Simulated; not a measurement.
# SiH4 (singlet): inputs that go wrong at scale of all distances = 1.102

1 input is run for SiH4 (singlet) as typed; the log has to tell whether the result can be used and what must change.

Method: the settings change from run to run; program: unnamed code, Gaussian basis.

17 further runs of the same task are left out: 1 for a known fault of the program, 12 that didn't finish, 4 set aside as unsound or not needed.

## (1) The geometry

The geometry derives from a PBE0/def2-TZVP stationary point (not a proven minimum). All distances are scaled together.

5 atoms, charge 0, spin multiplicity 1.

Atoms are counted from 1 here; the program's logs count them from 0.

Bond lengths: Si1–H2 1.636 Å, Si1–H3 1.636 Å, Si1–H4 1.636 Å, Si1–H5 1.636 Å. Angles: H2–Si1–H3 109.5°, H2–Si1–H4 109.5°, H2–Si1–H5 109.5°, H3–Si1–H4 109.5°, H3–Si1–H5 109.5°, H4–Si1–H5 109.5°.

## (2) Input 1

Input file in.yaml:

```yaml
crystal:
  periodic: [false, false, false]
  atoms:
    - {symbol: Si, position_ang: [0.000000, 0.000000, 0.000000]}
    - {symbol: H, position_ang: [0.943147, 0.946337, 0.944227]}
    - {symbol: H, position_ang: [-0.947225, -0.941575, 0.944905]}
    - {symbol: H, position_ang: [-0.941913, 0.942799, -0.948986]}
    - {symbol: H, position_ang: [0.945991, -0.947561, -0.940146]}
basis:
  gaussian: {orbitals: cc-pVDZ}
magnetization: {spin_polarized: false, initial_magnetization: 1}
correlation: {method: mp2, electrons: all}
accuracy: high
output: {forces: true}
```

On the command line:

```console
dft run in.yaml --threads 1 --pin off --events-out ev --progress --plain --max-ram 2393MiB
```

Output:

```text
Error: a molecule whose nuclei and cores have a total charge of 18 cannot have a net charge of 0 together with 1 unpaired electrons
```

It took 0.03 s on 1 thread of Intel Xeon Platinum 8488C, shared host.

**Diagnosis.** The run was refused. The number of unpaired electrons doesn't fit the electron count. To mend it, make charge and initial_magnetization agree.

## (3) Summary

```
input                level    ended                                                            cause    time
    1  MP2 on ROHF/cc-pVDZ  refused  the number of unpaired electrons doesn't fit the electron count  0.03 s
```

1 refused.
